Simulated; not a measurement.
Predict the output of the script below (the Python package of the program (0.2.0)).

The script, `scan_c3h5n.py`:
```python
"""Stretching a bond of C3H5N, the rest held rigid."""

import dft as az
import numpy as np


def main() -> None:
    system = (
        az.Crystal.molecule()
        .atom("C", (-0.3325, 0.9681, 0.0732))
        .atom("C", (0.3092, -0.2257, -0.3808))
        .atom("C", (0.2868, -1.4425, 0.3209))
        .atom("N", (-0.4708, -1.4723, -0.5658))
        .atom("H", (-0.9523, 1.4358, -0.7834))
        .atom("H", (-1.0686, 0.8371, 0.8905))
        .atom("H", (0.3773, 1.7588, 0.396))
        .atom("H", (1.0679, -0.0429, -1.1798))
        .atom("H", (0.8713, -1.8627, 1.2121))
    )

    symbols = [site.symbol for site in system.cartesian_sites]
    start = np.array([site.position_ang for site in system.cartesian_sites])
    axis = (start[5] - start[0]) / np.linalg.norm(start[5] - start[0])
    moving = [5]
    lengths, energies = [0.975, 1.019, 1.063, 1.108, 1.152, 1.196, 1.241, 1.307], []
    for length in lengths:
        xyz = start.copy()
        xyz[moving] += (length - np.linalg.norm(start[5] - start[0])) * axis
        point = az.Crystal.molecule()
        for symbol, place in zip(symbols, xyz):
            point = point.atom(symbol, place.tolist())
        calc = point.calculation().basis(gaussian="cc-pVDZ").correlation("mp2")
        summary = calc.run(threads=1).report
        energies.append(summary["free_energy_ev"])
        print(f"r = {length:6.3f} A  E = {energies[-1]:.5f} eV  <S^2> = {abs(summary['mean_field']['state']['spin_squared']):.3f}")

    # quartic fit about the minimum
    fit = np.polynomial.Polynomial.fit(lengths, np.array(energies) - min(energies), 4).convert()
    roots = [r.real for r in fit.deriv().roots() if abs(r.imag) < 1e-9 and fit.deriv(2)(r.real) > 0]
    r_e = min(roots, key=lambda r: abs(r - lengths[int(np.argmin(energies))]))
    print(f"minimum of the fit at {r_e:.4f} A, force constant {fit.deriv(2)(r_e):.2f} eV/A^2")


if __name__ == "__main__":
    main()
```

Running `python scan_c3h5n.py` prints:
```text
r =  0.975 A  E = -4664.39391 eV  <S^2> = 0.000
r =  1.019 A  E = -4664.61320 eV  <S^2> = 0.000
r =  1.063 A  E = -4664.72687 eV  <S^2> = 0.000
r =  1.108 A  E = -4664.75759 eV  <S^2> = 0.000
r =  1.152 A  E = -4664.72249 eV  <S^2> = 0.000
r =  1.196 A  E = -4664.63760 eV  <S^2> = 0.000
r =  1.241 A  E = -4664.51132 eV  <S^2> = 0.000
r =  1.307 A  E = -4664.27387 eV  <S^2> = 0.000
minimum of the fit at 1.1040 A, force constant 34.01 eV/A^2
```

Total energies depend on the basis set; only differences at equal settings carry meaning. The rest of the molecule is held rigid at a force-field or estimated start geometry, and the basis set is modest; single-reference methods fail as a bond breaks. The orbitals are restricted, so S² is zero by construction. S² is that of the Hartree-Fock reference. Run time: 6.2 s on 1 thread of Arm Neoverse V1, with other jobs on the host, peak memory 0.19 GiB.
